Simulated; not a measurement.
in.yaml

```yaml
crystal:
  periodic: [false, false, false]
  atoms:
    - {symbol: Mo, position_ang: [0.000000, 0.000000, 0.000000]}
    - {symbol: H, position_ang: [0.000000, 0.000000, 1.657400]}
basis:
  gaussian: {orbitals: def2-SVP, fitting: {mean_field: def2-universal-jkfit}}
total_charge: 1
magnetization: {spin_polarized: true, initial_magnetization: 2}
correlation: {method: mp2, electrons: valence}
```

```sh
$ dft run in.yaml --threads 1 --pin off --events-out ev --progress --plain --max-ram 2393MiB
```

Output:

```
273 factors; integrals over basis functions are off by at most 2.8e-1 eV
mean field evaluation 1: about -1840.0978 eV, gradient 1.4e1 eV
mean field evaluation 2: about -1840.9420 eV, gradient 3.8e0 eV
mean field evaluation 4: about -1841.1761 eV, gradient 1.5e0 eV
mean field evaluation 8: about -1840.9865 eV, gradient 4.0e-1 eV
mean field evaluation 16: about -1843.3403 eV, gradient 1.3e0 eV
mean field evaluation 32: about -1843.7695 eV, gradient 1.1e0 eV
mean field evaluation 64: about -1844.3342 eV, gradient 1.3e-2 eV
mean field evaluation 96: about -1843.4848 eV, gradient 7.5e-2 eV
mean field evaluation 128: about -1844.3326 eV, gradient 2.6e-1 eV
mean field evaluation 160: about -1843.6770 eV, gradient 1.5e0 eV
mean field evaluation 192: about -1842.8497 eV, gradient 2.6e0 eV
mean field evaluation 224: about -1844.1716 eV, gradient 2.1e0 eV
mean field evaluation 256: about -1844.0191 eV, gradient 2.5e-1 eV
mean field evaluation 288: about -1840.9886 eV, gradient 2.4e-1 eV
mean field -1844.33426705 eV, -67.7780341795 hartree, gradient 6.9e-7 eV, S^2 3.024862; 30 other end points of the search recorded, 0 dependent functions left out
reference -1844.33426705 eV, -67.7780341795 hartree; 8, 6 occupied and 28, 30 virtual orbitals, 273 factors
second order -5.54408874 eV of doubles, -0.00000000 eV of singles
Total energy: -1849.87835579 eV, -67.9817756827 hartree
```

Ran on 1 thread of Arm Neoverse V1, shared host: 2.3 s wall, 0.07 GiB peak host memory.
